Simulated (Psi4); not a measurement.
# UTPSS/aug-cc-pVDZ run of [C2H2Cl2]+ (SMILES [CH2+][C](Cl)Cl), part 2 of 2

Psi4 1.11. Earlier steps stand in the parts before.

### Step 3. The quartet at the same level

File run.py:

```python
import psi4

psi4.set_memory('1600 MB')
psi4.set_num_threads(1)
psi4.core.set_output_file('output.dat', False)

geom = psi4.geometry("""
1 4
C
C 1 1.367085
Cl 2 1.695966 1 121.10312
Cl 2 1.695988 1 121.12527 3 -179.988
H 1 1.083607 2 121.20334 3 179.95385
H 1 1.083479 5 117.54185 2 179.99459
symmetry c1
""")

psi4.set_options({
    'basis': 'aug-cc-pVDZ',
    'reference': 'uks',
    'puream': True,
    'e_convergence': 1e-09,
    'd_convergence': 1e-08,
    'scf_type': 'pk',
    'dft_radial_points': 99,
    'dft_spherical_points': 590,
    'maxiter': 200,
})

result, w = psi4.energy("TPSS", molecule=geom, return_wfn=True)
psi4.oeprop(w, "QUADRUPOLE", "WIBERG_LOWDIN_INDICES", "MAYER_INDICES")
print(f'TPSS energy: {result:.10f} Eh')
for k, v in sorted(psi4.core.scalar_variables().items()):
    print(f'{k:45s} {v:18.10f}')
```

Launch:

```console
$ python run.py
```

output.dat:

```text
=> Loading Basis Set <=

    Name: AUG-CC-PVDZ
    Role: ORBITAL
    Keyword: BASIS

         ---------------------------------------------------------
                                   SCF
                              UKS Reference
                        1 Threads,   1525 MiB Core
         ---------------------------------------------------------

  ==> Geometry <==

    Molecular point group: c1
    Full point group: C1

    Geometry (in Angstrom), charge = 1, multiplicity = 4:

       Center              X                  Y                   Z               Mass
    ------------   -----------------  -----------------  -----------------  -----------------
         C            0.000111772368     0.000110170168    -1.794372472154    12.000000000000
         C            0.000111772368     0.000110170168    -0.427287472154    12.000000000000
         CL           0.000111772368    -1.452041986887     0.448814568659    34.968852682000
         CL          -0.000192298652     1.451942327073     0.449387263344    34.968852682000
         H           -0.000634773669     0.926955845175    -2.355764196210     1.007825032230
         H            0.000767113035    -0.926121468879    -2.356530158928     1.007825032230

  Running in c1 symmetry.

  Rotational constants: A =      0.25494  B =      0.11300  C =      0.07830 [cm^-1]
  Rotational constants: A =   7642.92656  B =   3387.74141  C =   2347.29747 [MHz]
  Nuclear repulsion =  190.955442282423093

  Charge       = 1
  Multiplicity = 4
  Electrons    = 47
  Nalpha       = 25
  Nbeta        = 22

  ==> Algorithm <==

  SCF Algorithm Type is PK.
  DIIS enabled.
  MOM disabled.
  Fractional occupation disabled.
  Guess Type is SAD.
  Energy threshold   = 1.00e-09
  Density threshold  = 1.00e-08
  Integral threshold = 1.00e-12

  ==> Primary Basis <==

  Basis Set: AUG-CC-PVDZ
    Blend: AUG-CC-PVDZ
    Number of shells: 50
    Number of basis functions: 118
    Number of Cartesian functions: 126
    Spherical Harmonics?: true
    Max angular momentum: 2

  ==> DFT Potential <==

   => LibXC <=

    Version 7.1.2

   => Composite Functional: TPSS <=

    TPSS Meta-GGA XC Functional

    Deriv               =              1
    GGA                 =           TRUE
    Meta                =           TRUE

    Exchange Hybrid     =          FALSE
    MP2 Hybrid          =          FALSE

   => Exchange Functionals <=

    1.0000   XC_MGGA_X_TPSS

   => Correlation Functionals <=

    1.0000   XC_MGGA_C_TPSS

   => LibXC Density Thresholds  <==

    XC_MGGA_C_TPSS:  1.00E-15
    XC_MGGA_X_TPSS:  1.00E-15

   => Molecular Quadrature <=

    Radial Scheme          =       TREUTLER
    Pruning Scheme         =           NONE
    Nuclear Scheme         =       TREUTLER

    Blocking Scheme        =         OCTREE
    BS radius alpha        =              1
    Pruning alpha          =              1
    Radial Points          =             99
    Spherical Points       =            590
    Total Points           =         336972
    Total Blocks           =           2515
    Max Points             =            256
    Max Functions          =            118
    Weights Tolerance      =       1.00E-15

  ==> Integral Setup <==

  Using in-core PK algorithm.
   Calculation information:
      Number of atoms:                   6
      Number of AO shells:              50
      Number of primitives:            170
      Number of atomic orbitals:       126
      Number of basis functions:       118

      Integral cutoff                 1.00e-12
      Number of threads:                 1

  Performing in-core PK
  Using 49301462 doubles for integral storage.
  We computed 811008 shell quartets total.
  Whereas there are 813450 unique shell quartets.

  ==> DiskJK: Disk-Based J/K Matrices <==

    J tasked:                  Yes
    K tasked:                   No
    wK tasked:                  No
    Memory [MiB]:             1029
    Schwarz Cutoff:          1E-12

  Cached 4.0% of DFT collocation blocks in 0.110 [GiB].

  Minimum eigenvalue in the overlap matrix is 1.1607725326E-04.
  Reciprocal condition number of the overlap matrix is 1.3101861627E-05.
    Using symmetric orthogonalization.

  ==> Pre-Iterations <==

  SCF Guess: Superposition of Atomic Densities via on-the-fly atomic UHF (no occupation information).

   -------------------------
    Irrep   Nso     Nmo
   -------------------------
     A        118     118
   -------------------------
    Total     118     118
   -------------------------

  ==> Iterations <==

                        Total Energy        Delta E     RMS |[F,P]|

   @UKS iter SAD:  -997.69226250374084   -9.97692e+02   0.00000e+00
   @UKS iter   1:  -996.31004153293861    1.38222e+00   1.02219e-02 ADIIS/DIIS
   @UKS iter   2:  -990.27931138006875    6.03073e+00   2.28378e-02 ADIIS/DIIS
   @UKS iter   3:  -997.04076852394769   -6.76146e+00   5.01535e-03 ADIIS/DIIS
   @UKS iter   4:  -997.29794282884654   -2.57174e-01   1.42060e-03 ADIIS/DIIS
   @UKS iter   5:  -997.31192702704266   -1.39842e-02   8.18334e-04 ADIIS/DIIS
   @UKS iter   6:  -997.30943721991957    2.48981e-03   8.53875e-04 ADIIS/DIIS
   @UKS iter   7:  -997.30804604608124    1.39117e-03   9.15898e-04 ADIIS/DIIS
   @UKS iter   8:  -997.31760518100623   -9.55913e-03   9.95273e-05 DIIS
   @UKS iter   9:  -997.31769971131143   -9.45303e-05   2.11399e-05 DIIS
   @UKS iter  10:  -997.31770476203462   -5.05072e-06   5.74025e-06 DIIS
   @UKS iter  11:  -997.31770509980015   -3.37766e-07   2.54282e-06 DIIS
   @UKS iter  12:  -997.31770517756195   -7.77618e-08   8.18625e-07 DIIS
   @UKS iter  13:  -997.31770518426856   -6.70661e-09   2.29039e-07 DIIS
   @UKS iter  14:  -997.31770518479198   -5.23414e-10   5.29117e-08 DIIS
   @UKS iter  15:  -997.31770518481642   -2.44427e-11   1.11340e-08 DIIS
   @UKS iter  16:  -997.31770518481608    3.41061e-13   6.27461e-09 DIIS
  Energy and wave function converged.

  ==> Post-Iterations <==

   Electrons on quadrature grid:
      Nalpha   =   25.0000001102 ; deviation = 1.102e-07
      Nbeta    =   22.0000002668 ; deviation = 2.668e-07
      Ntotal   =   47.0000003770 ; deviation = 3.770e-07

   @Spin Contamination Metric:   9.061805426E-03
   @S^2 Expected:                3.750000000E+00
   @S^2 Observed:                3.759061805E+00
   @S   Expected:                1.500000000E+00
   @S   Observed:                1.500000000E+00

    Orbital Energies [Eh]
    ---------------------

    Alpha Occupied:

       1A   -101.334093     2A   -101.334065     3A    -10.338188
       4A    -10.239076     5A     -9.566784     6A     -9.566750
       7A     -7.346106     8A     -7.346077     9A     -7.342338
      10A     -7.342307    11A     -7.334295    12A     -7.334267
      13A     -1.145260    14A     -1.073691    15A     -0.945754
      16A     -0.786923    17A     -0.710901    18A     -0.675191
      19A     -0.647078    20A     -0.605097    21A     -0.587804
      22A     -0.572999    23A     -0.570640    24A     -0.496332
      25A     -0.322594

    Alpha Virtual:

      26A     -0.278512    27A     -0.215701    28A     -0.168149
      29A     -0.124331    30A     -0.121775    31A     -0.103555
      32A     -0.092889    33A     -0.086417    34A     -0.067613
      35A     -0.067420    36A     -0.063521    37A     -0.047976
      38A     -0.040339    39A     -0.038478    40A     -0.032434
      41A     -0.019183    42A     -0.010386    43A     -0.004224
[... 23 lines of this table left out ...]
     113A      1.800139   114A      2.059851   115A      2.074248
     116A      2.166064   117A      2.543042   118A      2.664196

    Beta Occupied:

       1A   -101.330206     2A   -101.330180     3A    -10.323507
       4A    -10.222353     5A     -9.563384     6A     -9.563351
       7A     -7.342539     8A     -7.342515     9A     -7.335077
      10A     -7.335047    11A     -7.330086    12A     -7.330059
      13A     -1.119932    14A     -1.051153    15A     -0.906852
      16A     -0.756026    17A     -0.695157    18A     -0.652096
      19A     -0.604532    20A     -0.587061    21A     -0.555415
      22A     -0.551893

    Beta Virtual:

      23A     -0.531857    24A     -0.405372    25A     -0.244763
      26A     -0.217433    27A     -0.196271    28A     -0.159276
      29A     -0.114881    30A     -0.113262    31A     -0.090386
      32A     -0.080395    33A     -0.073774    34A     -0.061204
      35A     -0.056251    36A     -0.045344    37A     -0.038392
      38A     -0.031334    39A     -0.025979    40A     -0.024416
[... 24 lines of this table left out ...]
     113A      1.830388   114A      2.092927   115A      2.116398
     116A      2.198013   117A      2.617828   118A      2.721460

    Final Occupation by Irrep:
              A
    DOCC [    22 ]
    SOCC [     3 ]
    NA   [    25 ]
    NB   [    22 ]

  @UKS Final Energy:  -997.31770518481608

   => Energetics <=

    Nuclear Repulsion Energy =            190.9554422824230926
    One-Electron Energy =               -1740.9417370275455141
    Two-Electron Energy =                 620.4902622007627997
    DFT Exchange-Correlation Energy =     -67.8216726404563843
    Empirical Dispersion Energy =           0.0000000000000000
    VV10 Nonlocal Energy =                  0.0000000000000000
    Total Energy =                       -997.3177051848160772

  UHF NO Occupations:
  HONO-2 :   23  A 1.0000000
  HONO-1 :   24  A 1.0000000
  HONO-0 :   25  A 1.0000000
  LUNO+0 :   26  A 0.0016907
  LUNO+1 :   27  A 0.0010416
  LUNO+2 :   28  A 0.0005297
  LUNO+3 :   29  A 0.0003380

Computation Completed

Properties will be evaluated at   0.000000,   0.000000,   0.000000 [a0]

Properties computed using the SCF density matrix

 Multipole Moments:

 ------------------------------------------------------------------------------------
     Multipole            Electronic (a.u.)      Nuclear  (a.u.)        Total (a.u.)
 ------------------------------------------------------------------------------------

 L = 1.  Multiply by 2.5417464519 to convert [e a0] to [Debye]
 Dipole X            :         -0.0002296            0.0001978           -0.0000318
 Dipole Y            :         -0.0010262            0.0008734           -0.0001527
 Dipole Z            :          4.8569402           -5.2398758           -0.3829356
 Magnitude           :                                                    0.3829357

 ------------------------------------------------------------------------------------

	total time  =         96 seconds =       1.60 minutes

Properties will be evaluated at   0.000000,   0.000000,   0.000000 [a0]
OEProp: No title given, name of density matrix used for the following properties is 'SCF alpha density'

 Multipole Moments:

 ------------------------------------------------------------------------------------
     Multipole            Electronic (a.u.)      Nuclear  (a.u.)        Total (a.u.)
 ------------------------------------------------------------------------------------

 L = 1.  Multiply by 2.5417464519 to convert [e a0] to [Debye]
 Dipole X            :         -0.0002296            0.0001978           -0.0000318
 Dipole Y            :         -0.0010262            0.0008734           -0.0001527
 Dipole Z            :          4.8569402           -5.2398758           -0.3829356
 Magnitude           :                                                    0.3829357

 L = 2.  Multiply by 1.3450342976 to convert [e a0^2] to [Debye ang]
 Quadrupole XX       :        -26.3958634            0.0000071          -26.3958563
 Quadrupole XY       :          0.0292047           -0.0314407           -0.0022359
 Quadrupole XZ       :          0.0083809           -0.0086368           -0.0002559
 Quadrupole YY       :       -278.2686546          262.1108374          -16.1578172
 Quadrupole YZ       :         -0.0369595            0.0380342            0.0010747
 Quadrupole ZZ       :       -156.2790208          137.0376864          -19.2413344
 Traceless XX        :        127.2519829         -133.0495032           -5.7975203
 Traceless YY        :       -124.6208084          129.0613271            4.4405188
 Traceless ZZ        :         -2.6311745            3.9881761            1.3570016

 ------------------------------------------------------------------------------------

  Mayer Bond Indices:

  Total Bond Index:
  Irrep: 1 Size: 6 x 6

                 1                   2                   3                   4                   5

    1     0.00000000000000     0.24714016289256    -0.06587098906024    -0.06584651959324     0.82942395062383
    2     0.24714016289256     0.00000000000000     0.82423682739356     0.82406163063452    -0.05189055947726
    3    -0.06587098906024     0.82423682739356     0.00000000000000     0.36674032124685     0.05732736051119
    4    -0.06584651959324     0.82406163063452     0.36674032124685     0.00000000000000     0.00723933523514
    5     0.82942395062383    -0.05189055947726     0.05732736051119     0.00723933523514     0.00000000000000
    6     0.82968643900883    -0.05228621855287     0.00722426180975     0.05730612871238    -0.15993703754960

                 6

    1     0.82968643900883
    2    -0.05228621855287
    3     0.00722426180975
    4     0.05730612871238
    5    -0.15993703754960
    6     0.00000000000000

  Alpha Contribution:
  Irrep: 1 Size: 6 x 6

                 1                   2                   3                   4                   5

    1     0.00000000000000     0.07675416327904    -0.04617346673901    -0.04613880978871     0.48253580775474
    2     0.07675416327904     0.00000000000000     0.33970459298063     0.33960100047897    -0.04638287199406
    3    -0.04617346673901     0.33970459298063     0.00000000000000    -0.00569969931396     0.02128026809225
    4    -0.04613880978871     0.33960100047897    -0.00569969931396     0.00000000000000    -0.01090950632381
    5     0.48253580775474    -0.04638287199406     0.02128026809225    -0.01090950632381     0.00000000000000
    6     0.48267182569456    -0.04654759421047    -0.01088911497330     0.02129211674516    -0.08935437348984

                 6

    1     0.48267182569456
    2    -0.04654759421047
    3    -0.01088911497330
    4     0.02129211674516
    5    -0.08935437348984
    6     0.00000000000000

  Beta Contribution:
  Irrep: 1 Size: 6 x 6

                 1                   2                   3                   4                   5

    1     0.00000000000000     0.17038599961353    -0.01969752232123    -0.01970770980453     0.34688814286909
    2     0.17038599961353     0.00000000000000     0.48453223441293     0.48446063015555    -0.00550768748320
    3    -0.01969752232123     0.48453223441293     0.00000000000000     0.37244002056081     0.03604709241894
    4    -0.01970770980453     0.48446063015555     0.37244002056081     0.00000000000000     0.01814884155895
    5     0.34688814286909    -0.00550768748320     0.03604709241894     0.01814884155895     0.00000000000000
    6     0.34701461331427    -0.00573862434240     0.01811337678305     0.03601401196722    -0.07058266405976

                 6

    1     0.34701461331427
    2    -0.00573862434240
    3     0.01811337678305
    4     0.03601401196722
    5    -0.07058266405976
    6     0.00000000000000

  Atomic Valences:

 #  #
 Irrep: 1
      1:    1.774533043871731
      2:    1.791261842890518
      3:    1.189657781901113
      4:    1.189500896235648
      5:    0.682163049343298
      6:    0.681993573428496

  Wiberg Bond Indices using Orthogonal Lowdin Orbitals:

  Total Bond Index:
  Irrep: 1 Size: 6 x 6

                 1                   2                   3                   4                   5

    1     0.00000000000000     1.69061072741836     0.36852960510020     0.36843013594306     0.91469658064735
    2     1.69061072741836     0.00000000000000     2.14460772453807     2.14466434993236     0.25301723778054
    3     0.36852960510020     2.14460772453807     0.00000000000000     0.55148182075468     0.03676121880524
    4     0.36843013594306     2.14466434993236     0.55148182075468     0.00000000000000     0.05770859068423
    5     0.91469658064735     0.25301723778054     0.03676121880524     0.05770859068423     0.00000000000000
    6     0.91489923009809     0.25295987459089     0.05765831040686     0.03671453956613     0.16273439960179

                 6

    1     0.91489923009809
    2     0.25295987459089
    3     0.05765831040686
    4     0.03671453956613
    5     0.16273439960179
    6     0.00000000000000

  Alpha Contribution:
  Irrep: 1 Size: 6 x 6

                 1                   2                   3                   4                   5

    1     0.00000000000000     0.99506415629486     0.17076037816445     0.17069918120931     0.52613549988571
    2     0.99506415629486     0.00000000000000     1.08497999955567     1.08499307337657     0.12991625670152
    3     0.17076037816445     1.08497999955567     0.00000000000000     0.13867739077540     0.01499904121819
    4     0.17069918120931     1.08499307337657     0.13867739077540     0.00000000000000     0.02262656256669
    5     0.52613549988571     0.12991625670152     0.01499904121819     0.02262656256669     0.00000000000000
    6     0.52621472639424     0.12989557663880     0.02261157813705     0.01498926929482     0.08575414536704

                 6

    1     0.52621472639424
    2     0.12989557663880
    3     0.02261157813705
    4     0.01498926929482
    5     0.08575414536704
    6     0.00000000000000

  Beta Contribution:
  Irrep: 1 Size: 6 x 6

                 1                   2                   3                   4                   5

    1     0.00000000000000     0.69554657112349     0.19776922693576     0.19773095473375     0.38856108076165
    2     0.69554657112349     0.00000000000000     1.05962772498240     1.05967127655580     0.12310098107902
    3     0.19776922693576     1.05962772498240     0.00000000000000     0.41280442997928     0.02176217758704
    4     0.19773095473375     1.05967127655580     0.41280442997928     0.00000000000000     0.03508202811754
    5     0.38856108076165     0.12310098107902     0.02176217758704     0.03508202811754     0.00000000000000
    6     0.38868450370386     0.12306429795209     0.03504673226981     0.02172527027132     0.07698025423474

                 6

    1     0.38868450370386
    2     0.12306429795209
    3     0.03504673226981
    4     0.02172527027132
    5     0.07698025423474
    6     0.00000000000000

  Atomic Valences:

 #  #
 Irrep: 1
      1:    4.257166279207067
      2:    6.485859914260224
      3:    3.159038679605062
      4:    3.158999436880465
      5:    1.424918027519151
      6:    1.424966354263773
```

On the terminal:

```text
TPSS energy: -997.3177051848 Eh
CURRENT ENERGY                                   -997.3177051848
CURRENT REFERENCE ENERGY                         -997.3177051848
DD SOLVATION ENERGY                                 0.0000000000
DFT FUNCTIONAL TOTAL ENERGY                      -997.3177051848
DFT TOTAL ENERGY                                 -997.3177051848
DFT VV10 ENERGY                                     0.0000000000
DFT XC ENERGY                                     -67.8216726405
GRID ELECTRONS ALPHA                               25.0000001102
GRID ELECTRONS BETA                                22.0000002668
GRID ELECTRONS TOTAL                               47.0000003770
NUCLEAR REPULSION ENERGY                          190.9554422824
ONE-ELECTRON ENERGY                             -1740.9417370275
PCM POLARIZATION ENERGY                             0.0000000000
PE ENERGY                                           0.0000000000
SCF ITERATION ENERGY                             -997.3177051848
SCF ITERATIONS                                     16.0000000000
SCF TOTAL ENERGY                                 -997.3177051848
TWO-ELECTRON ENERGY                               620.4902622008
XC GRID RADIAL POINTS                              99.0000000000
XC GRID SPHERICAL POINTS                          590.0000000000
XC GRID TOTAL POINTS                           336972.0000000000
```

Run time: 97 s. Hardware: 1 thread of AMD EPYC 9R45 (Zen 5), shared host; peak memory 0.79 GiB.

### Step 4. Outcome

This closing draws on all 2 parts.

Level: UTPSS/aug-cc-pVDZ.

```
                                        quantity          value
                           doublet: total energy  -997.51670 Eh
     doublet: HOMO energy (highest over α and β)      -13.63 eV
      doublet: LUMO energy (lowest over α and β)      -12.36 eV
                                   doublet: ⟨S²⟩          0.754
                           quartet: total energy  -997.31771 Eh
     quartet: HOMO energy (highest over α and β)       -8.78 eV
                                   quartet: ⟨S²⟩          3.759
vertical energy of the quartet above the doublet       5.415 eV
```

**Reading.** At this shape the quartet lies 5.41 eV (125 kcal/mol) above the doublet. Mulliken charges (doublet) run from -0.20 on H6 to +0.95 on C1; in a basis this large or diffuse they mean little.
